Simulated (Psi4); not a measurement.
# CCl2F (dichlorofluoromethyl radical) at UCCSD/def2-SVP

Aim: the vertical doublet–quartet gap of CCl2F (dichlorofluoromethyl radical) at UCCSD/def2-SVP, from 2 runs. 

The results are computed with Psi4 1.11.

2 further runs of the same task are left out: 2 set aside as unsound or not needed.

### 1 The molecule

CCl2F: 4 atoms, total charge 0, spin state doublet. SMILES: `F[C](Cl)Cl`. The coordinates come from a PBE0-D4/def2-TZVP relaxation.

Bond lengths: F1–C2 1.320 Å, C2–Cl3 1.708 Å, C2–Cl4 1.708 Å. Angles: F1–C2–Cl3 113.5°, F1–C2–Cl4 113.5°, Cl3–C2–Cl4 117.7°.

### 2 A single-point energy at UCCSD/def2-SVP

calc.inp reads:

```
memory 1600 mb

molecule {
  0 2
  F      1.205900    -0.078500     0.647400
  C     -0.037200     0.107600     0.242900
  Cl    -0.933800    -1.339900     0.108000
  Cl    -0.179400     1.250500    -1.018500
  units angstrom
  symmetry c1
}

set basis def2-SVP
set reference uhf
set scf_type pk
set freeze_core true

energy('ccsd')
```

On the command line:

```sh
psi4 -i calc.inp -o calc.out -n 1
```

calc.out, shortened:

```text
[...]
  Running in c1 symmetry.
[...]
  Nuclear repulsion =  200.857217584245518
[...]
  Multiplicity = 2
[...]
  Nalpha       = 25
  Nbeta        = 24
[...]
    Number of basis functions: 64
[...]
   @UHF iter   1: -1055.75859146187759   -1.35163e-01   5.78774e-03 ADIIS/DIIS
[...]
   @UHF iter  15: -1055.83462852923321   -1.36424e-12   6.07372e-09 DIIS
[...]
   @S^2 Observed:                7.607308122E-01
[...]
    Orbital Energies [Eh]
    ---------------------
    Alpha Occupied:
       1A   -104.835361     2A   -104.835331     3A    -26.348753
       4A    -11.452583     5A    -10.599798     6A    -10.599780
       7A     -8.074965     8A     -8.074948     9A     -8.071582
      10A     -8.071570    11A     -8.070718    12A     -8.070706
      13A     -1.666686    14A     -1.224431    15A     -1.140880
      16A     -0.900202    17A     -0.778022    18A     -0.759254
      19A     -0.736898    20A     -0.594347    21A     -0.586619
      22A     -0.516651    23A     -0.499993    24A     -0.474396
      25A     -0.395788
    Alpha Virtual:
[...]
  @UHF Final Energy: -1055.83462852923321
   => Energetics <=
    Nuclear Repulsion Energy =            200.8572175842455181
    One-Electron Energy =               -1859.3412144520598304
    Two-Electron Energy =                 602.6493683385810982
    Total Energy =                      -1055.8346285292332141
  UHF NO Occupations:
  HONO-2 :   23  A 1.9984169
  HONO-1 :   24  A 1.9980674
[...]
 Multipole Moments:
 ------------------------------------------------------------------------------------
     Multipole            Electronic (a.u.)      Nuclear  (a.u.)        Total (a.u.)
 ------------------------------------------------------------------------------------
 L = 1.  Multiply by 2.5417464519 to convert [e a0] to [Debye]
 Dipole X            :          0.3521502           -0.5710301           -0.2188799
 Dipole Y            :         -0.0307463            0.0644675            0.0337212
 Dipole Z            :          0.1654102           -0.2341562           -0.0687460
 Magnitude           :                                                    0.2318869
[...]
      * MP2 total energy                      = -1056.395929039255861
[...]
      * CCSD total energy                     = -1056.426550340870790
[...]
```

It took 10 s on 1 thread of Intel Xeon 6975P-C (Granite Rapids), shared host; peak memory 0.3 GiB.

### 3 The quartet

ccl2f.xyz reads:

```xyz
4
CCl2F
F      1.205900    -0.078500     0.647400
C     -0.037200     0.107600     0.242900
Cl    -0.933800    -1.339900     0.108000
Cl    -0.179400     1.250500    -1.018500
```

ccl2f_ase.py reads:

```python
import numpy as np
from ase.calculators.psi4 import Psi4
from ase.io import read

a = read('ccl2f.xyz')
calc = Psi4(atoms=a, method='ccsd', basis='def2-SVP', memory='1600MB', num_threads=1, charge=0, multiplicity=4, label='ccl2f', reference='uhf')
calc.psi4.set_options({'scf_type': 'pk', 'freeze_core': True})
a.calc = calc

print(f'energy: {a.get_potential_energy():.6f} eV')
```

On the command line:

```sh
python ccl2f_ase.py
```

ccl2f.dat, shortened:

```text
[...]
  Running in c1 symmetry.
[...]
  Nuclear repulsion =  200.857217584245518
[...]
  Multiplicity = 4
[...]
  Nalpha       = 26
  Nbeta        = 23
[...]
    Number of basis functions: 64
[...]
   @UHF iter   1: -1055.48134892226722    1.42080e-01   4.32521e-03 ADIIS/DIIS
[...]
   @UHF iter  25: -1055.53427031588171   -5.00222e-12   6.50349e-09 DIIS
[...]
   @S^2 Observed:                3.775021538E+00
[...]
    Orbital Energies [Eh]
    ---------------------
    Alpha Occupied:
       1A   -104.855593     2A   -104.855509     3A    -26.319128
       4A    -11.356079     5A    -10.619481     6A    -10.619402
       7A     -8.103196     8A     -8.103113     9A     -8.092765
      10A     -8.092687    11A     -8.087054    12A     -8.086976
      13A     -1.638317    14A     -1.254908    15A     -1.180787
      16A     -0.907103    17A     -0.769532    18A     -0.747154
      19A     -0.741546    20A     -0.607009    21A     -0.605577
      22A     -0.547978    23A     -0.545051    24A     -0.515344
      25A     -0.395769    26A     -0.187273
    Alpha Virtual:
[...]
  @UHF Final Energy: -1055.53427031588171
   => Energetics <=
    Nuclear Repulsion Energy =            200.8572175842455181
    One-Electron Energy =               -1859.3241219274405012
    Two-Electron Energy =                 602.9326340273132701
    Total Energy =                      -1055.5342703158817130
  UHF NO Occupations:
  HONO-2 :   24  A 1.0000000
  HONO-1 :   25  A 1.0000000
[...]
 Multipole Moments:
 ------------------------------------------------------------------------------------
     Multipole            Electronic (a.u.)      Nuclear  (a.u.)        Total (a.u.)
 ------------------------------------------------------------------------------------
 L = 1.  Multiply by 2.5417464519 to convert [e a0] to [Debye]
 Dipole X            :          0.2580054           -0.5710301           -0.3130247
 Dipole Y            :         -0.0155794            0.0644675            0.0488881
 Dipole Z            :          0.1386678           -0.2341562           -0.0954884
 Magnitude           :                                                    0.3308966
[...]
      * MP2 total energy                      = -1056.096812367430402
[...]
      * CCSD total energy                     = -1056.129402509953479
```

The script printed:

```text
energy: -28738.744863 eV
```

Wall time 16 s (1 thread of Intel Xeon 6975P-C (Granite Rapids), shared host); peak memory 0.3 GiB.

### 4 Outcome

Level: UCCSD/def2-SVP, 12 core orbitals frozen.

| quantity | value |
| --- | --- |
| doublet: total energy | -1056.42655 Eh |
| doublet: HOMO energy (Hartree–Fock orbitals) (highest over α and β) | -10.77 eV |
| doublet: LUMO energy (Hartree–Fock orbitals) (lowest over α and β) | 2.65 eV |
| doublet: correlation energy (12 core orbitals frozen) | -591.9 mEh |
| doublet: ⟨S²⟩ of the reference determinant | 0.761 |
| doublet: T1 diagnostic | 0.020 |
| quartet: total energy | -1056.12940 Eh |
| quartet: HOMO energy (Hartree–Fock orbitals) (highest over α and β) | -5.10 eV |
| quartet: LUMO energy (Hartree–Fock orbitals) (lowest over α and β) | -3.44 eV |
| quartet: correlation energy (12 core orbitals frozen) | -595.1 mEh |
| quartet: ⟨S²⟩ of the reference determinant | 3.775 |
| quartet: T1 diagnostic | 0.029 |
| vertical energy of the quartet above the doublet | 8.086 eV |

In words: At this shape the quartet lies 8.09 eV (780 kJ/mol) above the doublet.
